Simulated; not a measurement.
C5H8O can be A, `CC1=C(O)CC1`, or B, `C=CC1(C)CO1`.

Computed with an electronic-structure code on PBE0-D4/def2-TZVP structures; ΔE is electronic, products minus reactants. CCSD(T)/CBS adds triple-zeta CCSD(T) − MP2 to the extrapolated MP2 energy (def2 sets, frozen cores). DFT in def2-TZVPP. B3LYP here is the variant with VWN-RPA as its local correlation; programs differ in this. One conformer a species, not always the lowest.

A:

Z-matrix (Å, degrees):
```
C
C 1 1.478
H 1 1.092 2 111.0
H 1 1.095 2 111.4 3 -120.4
H 1 1.095 2 111.4 3 120.4
C 2 1.337 1 135.8 3 0.0
C 2 1.513 1 132.1 3 180.0
C 6 1.498 2 96.4 1 180.0
O 6 1.349 2 132.3 1 0.0
H 7 1.095 2 115.9 1 -64.6
H 7 1.095 2 115.9 1 64.6
H 8 1.095 6 116.1 2 -114.9
H 8 1.095 6 116.1 2 114.9
H 9 0.960 6 109.0 2 -179.8
```

B:

Z-matrix (Å, degrees):
```
C
C 1 1.486
C 1 1.460 2 120.1
C 1 1.503 2 115.4 3 -157.3
O 1 1.430 2 114.4 3 66.8
C 2 1.324 1 124.9 3 41.7
H 2 1.088 1 115.1 3 -139.7
H 3 1.088 1 119.2 2 -154.3
H 3 1.087 1 119.8 2 -1.4
H 4 1.091 1 110.4 2 -176.2
H 4 1.093 1 110.3 2 -56.5
H 4 1.092 1 110.6 2 62.9
H 6 1.084 2 121.5 1 179.1
H 6 1.085 2 121.5 1 -0.7
```

Task: Which is lower in electronic energy at CCSD(T)/CBS, and by how much? (Estimate.)

Result: The calculation gave: A, by 44.5 kJ/mol.

Task: Give E(B) − E(A) in kJ/mol with MP2/def2-TZVPP, B2PLYP, CCSD/def2-TZVPP, B3LYP-D4, PBE-D4, B3LYP, CCSD(T)/def2-TZVPP. (An estimate is asked.)

Result: Computed: MP2/def2-TZVPP 48.9, B2PLYP 44.3, CCSD/def2-TZVPP 43.2, B3LYP-D4 44.0, PBE-D4 54.2, B3LYP 44.8, CCSD(T)/def2-TZVPP 42.6. None reverses the order clearly.

Largest T1 diagnostic: 0.011.

From PBE to PBE0 (25 % exact exchange), in def2-TZVPP and without D4, E(B) − E(A) moves by +4.3 kJ/mol.

Wall times of runs on species here (14 atoms): PBE-D4/def2-TZVPP single point (2 runs), 2.6 to 2.8 s each; PBE0-D4/def2-TZVPP single point (2 runs), 2.9 to 3 s each; B3LYP-D4/def2-TZVPP single point (2 runs), 4.6 to 4.7 s each; PBE0-D4/def2-TZVP relaxation (2 runs), 28 to 37 s each; CCSD(T)/def2-TZVPP single point (2 runs), 7.9 to 12 min each. They ran on 4 threads of Arm Neoverse V2 or Intel Xeon Platinum 8375C. The hosts were shared, and the program was a development build.
